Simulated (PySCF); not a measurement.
NICS in rings of unrelated molecules.

NICS is the negative of the GIAO shielding at a point without a nucleus: at the ring centre (0) and 1 Å above and below it (1); zz is the component along the ring normal. Level: GIAO PBE0/pcSseg-1 (PySCF, non-relativistic, gas phase) on the GFN2-xTB geometries, one conformer each. Atom numbers follow the mapped SMILES.

Task: Order these rings by mean NICS(1)zz, lowest (most negative) first (ppm).
A. ring C5–N6–S7–C8–N10 in `[CH2:1]=[C:2]([C:3]#[N:4])[c:5]1[n:6][s:7][c:8]([F:9])[n:10]1`
B. ring C3–Si4–N5–Si6–C7 in `[CH:1]#[C:2][C@@H:3]1[SiH2:4][NH:5][SiH2:6][C@@H:7]1[F:8]`
C. ring C6–C7–C8–C9–O10 in `[F:1][C:2]([F:3])([F:4])[O:5][C@@H:6]1[CH:7]=[CH:8][CH2:9][O:10]1`
D. ring C6–C7–N8–C9 in `[CH:1]#[C:2][C@@H:3]([C:4]#[N:5])[CH:6]1[CH2:7][NH:8][CH2:9]1`
E. ring C3–N4–C5–N6–C8 in `[CH:1]#[C:2][c:3]1[n:4][cH:5][n:6]([CH3:7])[c:8]1[CH3:9]`
F. ring C1–C2–C3–C4–C8–C9 in `[cH:1]1[cH:2][cH:3][c:4]2[n:5][s:6][n:7][c:8]2[cH:9]1`
G. ring N5–C6–C7–C8–N9 in `[CH3:1][O:2][Si@H:3]([OH:4])[n:5]1[cH:6][cH:7][cH:8][n:9]1`

Result: G (-32.4), E (-27.2), F (-24.7), A (-23.1), C (-6.7), B (-0.9), D (2.5).

```csv
SMILES,ring,NICS(0),NICS(1),NICS(1)zz,HOMA,rms pucker (Å),ring atoms with four or more neighbours
CO[Si@H](O)n1cccn1,5-membered ring with 2 N; formal bonds all aromatic,-13.3,-12.5,-32.4,0.92,0.00,0
C#Cc1ncn(C)c1C,5-membered ring with 2 N; formal bonds all aromatic,-12.8,-10.9,-27.2,0.91,0.00,0
c1ccc2nsnc2c1,6-membered carbocycle; formal bonds all aromatic,-6.2,-9.9,-24.7,0.80,0.00,0
C=C(C#N)c1nsc(F)n1,5-membered ring with 2 N and S; formal bonds all aromatic,-11.5,-10.2,-23.1,–,0.00,0
FC(F)(F)O[C@@H]1C=CCO1,"5-membered ring with O; formal bonds 1 double, 4 single",-5.2,-3.8,-6.7,–,0.06,2
C#C[C@@H]1[SiH2]N[SiH2][C@@H]1F,5-membered ring with N and 2 Si; formal bonds all single,-4.4,-2.9,-0.9,–,0.19,4
C#C[C@@H](C#N)C1CNC1,4-membered ring with N; formal bonds all single,-1.1,0.3,2.5,–,0.10,3
```

NICS(0) gives another order. The isotropic NICS(1) gives another order. HOMA uses Krygowski's 1993 parameters; it is left out where a ring has a four-coordinate atom, a triple bond, no multiple bond or a kind of bond without parameters. NICS(1) and NICS(1)zz are means over the two faces.

Cost: 7 timed runs behind this (PBE0/pcSseg-1 NMR shielding; inputs of 12 to 17 atoms) took 17 to 77 s of wall time each (median 36 s), on one thread of various AMD EPYC, Arm Neoverse and Intel Xeon processors (where recorded). Some hosts were shared, so the times are rough.
